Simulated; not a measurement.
**Elastic constant C13 of 1T (CdI2-type) ZrS₂ at several levels of theory**

No measured value is used here.

```json
[
 {"level (code)": "LDA", "value (GPa)": "8.10", "cell (Å³/atom)": "21.09"},
 {"level (code)": "PBEsol", "value (GPa)": "2.28", "cell (Å³/atom)": "22.36"},
 {"level (code)": "r²SCAN", "value (GPa)": "3.60", "cell (Å³/atom)": "23.98"},
 {"level (code)": "HSE06-D3(BJ)", "value (GPa)": "11.9", "cell (Å³/atom)": "21.37"}
]
```

LDA: LDA has no dispersion term either, though it tends to give short spacings of layers, chains or molecules. PBEsol, r²SCAN: the cell comes from a level without a dispersion term, which matters for the spacing of layers, chains or molecules. HSE06-D3(BJ): the dispersion coefficients are held fixed in the derivatives. Each level is taken at its own relaxed cell. Cutoffs differ between the levels. The program's density-functional and Hartree–Fock values are scalar-relativistic unless marked +SOC, with PAW data made under PBE.

The program is a quantum-chemistry and plane-wave code.
